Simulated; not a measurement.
System: sum formula H$_{3}$SiSO$_{2}$, net charge 0, doublet state. It need not be the lowest isomer of its formula. 
Structure (B3LYP-D3(BJ)/def2-TZVP minimum search):
SMILES: O[Si](O)S
```xyz
7

O      1.3585     0.4194    -1.0590
Si    -0.1760     0.3852    -0.4403
O     -0.2767     1.7180     0.5178
S     -0.4012    -1.4471     0.7002
H      1.6199    -0.3023    -1.6386
H      0.3481     2.4305     0.3441
H     -1.7392    -1.4660     0.5843
```
Charge 0, spin multiplicity 2.


Quantity: enthalpy of formation at 298 K (from the atomisation energy, B3LYP-D3(BJ)/def2-TZVP harmonic zero-point and thermal terms from the program, and the atoms' enthalpies of formation in the G2/97 table, which holds older values for B and Si; no spin-orbit terms, and no core term in the frozen-core levels), in eV. Cores are frozen in the correlated levels unless marked. Open shells are spin-unrestricted. No spin-orbit coupling. Non-relativistic unless marked X2C. The coupled-cluster limit lacks core correlation, which all-electron functionals hold. CBS marks a two-point X^-3 extrapolation of the correlation energy; Hartree-Fock from the larger set.

| level | program | enthalpy of formation at 298 K (eV) |
|---|---|---|
| HF/6-31G | unnamed code | 7.70 |
| PBE-D4/def2-TZVPD | unnamed code + dftd4 | -5.98 |
| PBE0/6-31G* | unnamed code | -4.05 |
| PBE0/def2-TZVPD | unnamed code | -5.09 |

Question: What does CCSD(T)/CBS(aug-cc-pV(T+d)Z,aug-cc-pV(Q+d)Z) give?

Answer: -5.67 eV, so PBE0/def2-TZVPD differs from it by 0.58 eV.
